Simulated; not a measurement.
The input (input.yaml):

```yaml
crystal:
  periodic: [false, false, false]
  atoms:
    - { symbol: O, position_ang: [1.2575, -2.7879, -0.1322] }
    - { symbol: P, position_ang: [0.1871, -1.9512, 0.8198] }
    - { symbol: "N", position_ang: [0.3293, -0.4609, -0.0585] }
    - { symbol: C, position_ang: [-0.4612, 0.4496, 0.1887] }
    - { symbol: C, position_ang: [-0.4815, 1.7648, -0.513] }
    - { symbol: Cl, position_ang: [-1.984, 1.9867, -1.4179] }
    - { symbol: H, position_ang: [1.5245, -2.0977, -0.8249] }
    - { symbol: H, position_ang: [1.30559, -0.60885, -0.38495] }
    - { symbol: H, position_ang: [-1.361, 0.3057, 0.9517] }
    - { symbol: H, position_ang: [-0.4261, 2.5653, 0.2786] }
    - { symbol: H, position_ang: [0.358, 1.8359, -1.1559] }
basis:
  gaussian: { orbitals: def2-SVP }
hamiltonian:
  xc: pbe
  dispersion: d4
relax:
  f_tol: 0.02
  max_steps: 50
```

Launched with:

```bash
$ dft run input.yaml --threads 2 --pin off --max-ram 3072MiB --backend cpu --events-out ev --progress --plain --runs-dir out
```

Hardware: 2 threads of Intel(R) Xeon(R) Platinum 8488C (Sapphire Rapids), with other jobs on the host.

Task: Roughly how long does this run take, and how much memory?

Result: 30 s, with a peak of 0.2 GiB, for 13 ionic steps.
